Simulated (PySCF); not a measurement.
# CH3BO (Borane carbonyl): levels of theory compared

Aim: a comparison of 6 runs (B2PLYP/def2-TZVP, BLYP/def2-TZVP, M06-2X/def2-TZVP, TPSS/def2-TZVP, revPBE/def2-TZVP, SCS-MP2/def2-TZVP) of CH3BO (Borane carbonyl). Input form: a Python script.

The results are computed with PySCF 2.14.0.

2 further runs of the same task are left out: 2 set aside as unsound or not needed. Runs told in other sessions of the task aren't counted.

## 1. The system as given

CH3BO has 6 atoms, charge 0, and is taken as a singlet. SMILES: `[BH3-]C#[O+]`. Geometry: relaxed at GFN2-xTB.

Bond lengths: B1–C2 1.473 Å, C2–O3 1.142 Å, B1–H4 1.186 Å, B1–H5 1.187 Å, B1–H6 1.188 Å. Angles: B1–C2–O3 178.8°, C2–B1–H4 107.2°, C2–B1–H5 106.3°, C2–B1–H6 105.3°, H4–B1–H5 112.5°, H4–B1–H6 112.5°, H5–B1–H6 112.4°.

## 2. The energy at B2PLYP/def2-TZVP (run 1)

File input.xyz:

```xyz
6
CH3BO
B     -0.267820     0.395530    -0.192970
C      0.482140    -0.749160     0.351570
O      1.081050    -1.621230     0.782350
H     -1.421210     0.151210    -0.065180
H      0.052740     0.493160    -1.331590
H      0.073090     1.330480     0.455820
```

File run.py:

```python
from pyscf import gto, dft, mp

mol = gto.M(
    atom='input.xyz',
    verbose=3,
    charge=0,
    basis='def2-tzvp',
    max_memory=1860,
)

mf = dft.RKS(mol, xc='0.53*HF + 0.47*B88, 0.73*LYP')
mf.conv_tol = 1e-10
mf.grids.level = 5
mf.kernel()
if not mf.converged:
    mf = mf.newton().run(mf.mo_coeff, mf.mo_occ)

pt = mp.MP2(mf, frozen=3).run()
e_final = mf.e_tot + 0.27 * pt.e_corr
print('PT2 part  %.8f' % (0.27 * pt.e_corr))
print('E = %.10f Eh' % e_final)
```

Run with:

```
OMP_NUM_THREADS=1 python run.py
```

Standard output:

```text
converged SCF energy = -139.742875102923
E(RMP2) = -140.355253747609  E_corr = -0.612378644685312
E(SCS-RMP2) = -140.347604343276  E_corr = -0.604729240352388
PT2 part  -0.16534223
E = -139.9082173370 Eh
```

It took 17 s on 1 thread of Arm Neoverse V1, shared host; peak memory 0.57 GiB.

## 3. The energy at BLYP/def2-TZVP (run 2)

File calc.py:

```python
from pyscf import gto, dft

system = gto.Mole()
system.atom = '''
B     -0.267820     0.395530    -0.192970
C      0.482140    -0.749160     0.351570
O      1.081050    -1.621230     0.782350
H     -1.421210     0.151210    -0.065180
H      0.052740     0.493160    -1.331590
H      0.073090     1.330480     0.455820
'''
system.verbose = 4
system.basis = 'def2-tzvp'
system.max_memory = 1860
system.spin = 0
system.build()

calc0 = dft.RKS(system)
calc0.xc = 'blyp'
calc0.grids.level = 5
calc0.conv_tol = 1e-10
calc0.kernel()
if not calc0.converged:
    calc0 = calc0.newton().run(calc0.mo_coeff, calc0.mo_occ)

energy = calc0.e_tot
print('E(%s) = %.9f' % ('BLYP', energy))
```

Run with:

```
OMP_NUM_THREADS=1 python calc.py
```

Standard output:

```text
PySCF version 2.14.0

[... 76 lines left out ...]
converged SCF energy = -139.987633793825
E(BLYP) = -139.987633794
```

Run time: 16 s. Hardware: 1 thread of Arm Neoverse V1, shared host; peak memory 0.57 GiB.

Runs 3 to 5 aren't shown in full; the table further down has their settings and results.

## 4. A single-point energy at SCS-MP2/def2-TZVP (run 6)

File job.py:

```python
from pyscf import gto, scf, mp

molecule = gto.M(
    atom='''
B   -0.267820   0.395530  -0.192970
C    0.482140  -0.749160   0.351570
O    1.081050  -1.621230   0.782350
H   -1.421210   0.151210  -0.065180
H    0.052740   0.493160  -1.331590
H    0.073090   1.330480   0.455820
''',
    basis='def2-tzvp',
    charge=0,
    verbose=3,
    spin=0,
    max_memory=1860,
)

mf = scf.RHF(molecule)
mf.conv_tol = 1e-10
mf.kernel()
if not mf.converged:
    mf = mf.newton().run(mf.mo_coeff, mf.mo_occ)

pt = mp.MP2(mf, frozen=3).run()
e_final = mf.e_tot + 1.2 * pt.e_corr_os + pt.e_corr_ss / 3
print(f'total energy: {e_final:.8f} hartree')
```

Run with:

```
OMP_NUM_THREADS=1 python job.py
```

Standard output:

```text
converged SCF energy = -139.190516331798
E(RMP2) = -139.68524740244  E_corr = -0.49473107064186
E(SCS-RMP2) = -139.681327375138  E_corr = -0.490811043340376
total energy: -139.68132738 hartree
```

Wall time 3.6 s (1 thread of Arm Neoverse V1, shared host); peak memory 0.3 GiB.

## 5. Overview of the runs

```csv
run,level,frozen core orbitals,integration grid,energy (Eh),dipole moment (D) of the reference,HOMO energy (eV),LUMO energy (eV),wall time
1,B2PLYP/def2-TZVP,3,5,-139.908217,1.32,-10.86,0.02,17 s
2,BLYP/def2-TZVP,–,5,-139.987634,1.09,-8.25,-2.41,16 s
3,M06-2X/def2-TZVP,–,5,-139.957827,1.22,-10.87,-0.37,38 s
4,TPSS/def2-TZVP,–,5,-140.053151,1.16,-8.51,-2.38,38 s
5,revPBE/def2-TZVP,–,5,-139.986190,1.10,-8.30,-2.41,16 s
6,SCS-MP2/def2-TZVP,3,–,-139.681327,1.48,-12.92,2.62,3.6 s
```

## 6. Outcome

```
                                          quantity          value
                               run 6: total energy  -139.68133 Eh
       run 6: dipole moment (Hartree–Fock density)         1.48 D
        run 6: HOMO energy (Hartree–Fock orbitals)      -12.92 eV
        run 6: LUMO energy (Hartree–Fock orbitals)        2.62 eV
      run 6: HOMO–LUMO gap (Hartree–Fock orbitals)       15.54 eV
run 6: correlation energy (3 core orbitals frozen)     -490.8 mEh
```

**Reading.** Over runs 1, 2, 3, 4, 5 the dipole moment (its size) runs from 1.09 D (BLYP/def2-TZVP) to 1.32 D (B2PLYP/def2-TZVP). A double hybrid's value is that of its SCF part. Over runs 1, 2, 3, 4, 5 the HOMO–LUMO gap runs from 5.83 eV (BLYP/def2-TZVP) to 10.89 eV (B2PLYP/def2-TZVP). Totals of different functionals can't be ranked against each other. All runs together took 2.1 min, the longest 38 s.
